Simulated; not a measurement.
**Lattice constants (Å) in related cells**

A. ZrN (rock salt, Fm-3m)
B. HfN (rock salt, Fm-3m)
C. NbN (rock salt, Fm-3m)
D. TaN (rock salt, Fm-3m)

Computed with an electronic-structure code (plane waves, PAW), the program's default PAW set. Each column's cells are at rest at that level. The structures are the rest points that the relaxations reached, not proven lowest. The d electrons get no Hubbard U. Distinct lengths of the conventional cell; for sheets those of the run's cell.

| system | PBE | r2SCAN (own geometry) |
|---|---|---|
| A | 4.594 | 4.586 |
| B | 4.548 | 4.526 |
| C | 4.422 | 4.412 |
| D | 4.417 | 4.396 |

With PBE the first length is lowest for D and highest for A. With r2SCAN (own geometry) the first length is lowest for D and highest for A.

The program is a quantum-chemistry and plane-wave code.
